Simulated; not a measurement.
Enthalpy of formation at 298 K: 5 cases among organics with oxygen, in kcal/mol, species as SMILES. Conventions: open shells spin-unrestricted; LANL2DZ all-electron up to Ne; 6-31G* and kin with 6d, 5d where marked; no spin-orbit coupling; 6-311+G** with 5d; dispersion terms only where a functional's name holds one; frozen cores in correlated levels; non-relativistic. First-principles rows: single points at B3LYP-D3(BJ) geometries, with unscaled harmonic terms from B3LYP/6-31G* at its own minima, enthalpies of formation by atomisation with measured atoms.

Measured values: Active Thermochemical Tables 1.112 (ions: stationary electron), as tabulated in the package chemicals; CRC Handbook, as tabulated in the package chemicals; they hold spin-orbit and core effects, anharmonicity and other conformers. For CC(C)CCO (enthalpy of formation at 298 K) the tabulated value and CCSD(T)/CBS(cc-pVTZ,cc-pVQZ) part by 3.4 kcal/mol: another conformer or state, missing terms or a fault of the table's entry are possible.

```json
[
 {"species": "C(O)#C", "atoms": "5", "measured": "22.2", "error of B3LYP/6-31G*": "11.5", "error of HF/6-31G*": "173.7", "error of B3LYP/cc-pVDZ": "13.5", "error of PBE0/6-311+G**": "2.9", "error of MP2/LANL2DZ": "88.9", "error of r2SCAN-D4/def2-TZVPD (unnamed code + dftd4)": "0.5", "error of B2PLYP-D3(BJ)/def2-TZVPD (unnamed code + dftd3)": "4.2"},
 {"species": "CC=O [acetaldehyde]", "atoms": "7", "measured": "-39.5", "error of B3LYP/6-31G*": "2.5", "error of HF/6-31G*": "190.1", "error of B3LYP/cc-pVDZ": "12.1", "error of PBE0/6-311+G**": "3.0", "error of MP2/LANL2DZ": "110.7", "error of r2SCAN-D4/def2-TZVPD (unnamed code + dftd4)": "-0.5", "error of B2PLYP-D3(BJ)/def2-TZVPD (unnamed code + dftd3)": "5.8"},
 {"species": "CCC=O", "atoms": "10", "measured": "-44.4", "error of B3LYP/6-31G*": "3.3", "error of HF/6-31G*": "259.7", "error of B3LYP/cc-pVDZ": "17.2", "error of PBE0/6-311+G**": "2.5", "error of MP2/LANL2DZ": "151.7", "error of r2SCAN-D4/def2-TZVPD (unnamed code + dftd4)": "-1.0", "error of B2PLYP-D3(BJ)/def2-TZVPD (unnamed code + dftd3)": "8.6"},
 {"species": "O=C(OC)C", "atoms": "11", "measured": "-98.8", "error of B3LYP/6-31G*": "5.3", "error of HF/6-31G*": "313.5", "error of B3LYP/cc-pVDZ": "21.5", "error of PBE0/6-311+G**": "6.3", "error of MP2/LANL2DZ": "187.1", "error of r2SCAN-D4/def2-TZVPD (unnamed code + dftd4)": "-2.4", "error of B2PLYP-D3(BJ)/def2-TZVPD (unnamed code + dftd3)": "10.9"},
 {"species": "OCCC(C)C", "atoms": "18", "measured": "-71.9", "error of B3LYP/6-31G*": "15.1", "error of HF/6-31G*": "434.3", "error of B3LYP/cc-pVDZ": "38.1", "error of PBE0/6-311+G**": "7.4", "error of MP2/LANL2DZ": "253.6", "error of r2SCAN-D4/def2-TZVPD (unnamed code + dftd4)": "2.9", "error of B2PLYP-D3(BJ)/def2-TZVPD (unnamed code + dftd3)": "19.9"}
]
```

```tsv
level	cases	mean signed error	mean absolute error	median absolute error	largest absolute error
B3LYP/6-31G*	5	7.54	7.54	5.30	15.1
HF/6-31G*	5	274.26	274.26	259.70	434.3
B3LYP/cc-pVDZ	5	20.48	20.48	17.20	38.1
PBE0/6-311+G**	5	4.42	4.42	3.00	7.4
MP2/LANL2DZ	5	158.40	158.40	151.70	253.6
r2SCAN-D4/def2-TZVPD (unnamed code + dftd4)	5	-0.10	1.46	1.00	2.9
B2PLYP-D3(BJ)/def2-TZVPD (unnamed code + dftd3)	5	9.88	9.88	8.60	19.9
```

B3LYP/6-31G* lies above in 5 of 5 cases and within 2 kcal/mol in 0; mean signed error 7.54 kcal/mol, mean absolute 7.54 kcal/mol (5.77 over the 3 cases of up to 10 atoms, 10.20 over the larger). These figures hold for the species listed.

How the rows were picked: cases drawn at random among the computed members of the class that have a tabulated value. The batch they came from held 32 cases of this property in the class: 25 with a tabulated value, 5 with clean coupled cluster alone, 2 with neither, which enter no statistics. The levels are drawn from those run on every case listed, the commonest habits more often. No case is left out for the size of its miss. Left out are saddle points of the reference geometry, anions that the best level run finds unbound, excited spin states, species near biochemistry, 298 K rows of species without real B3LYP wavenumbers, cases with under five habitual levels, runs that failed or that the program found above a lower state of the same kind, table entries that another table contradicts, and a share of species set aside by lot.
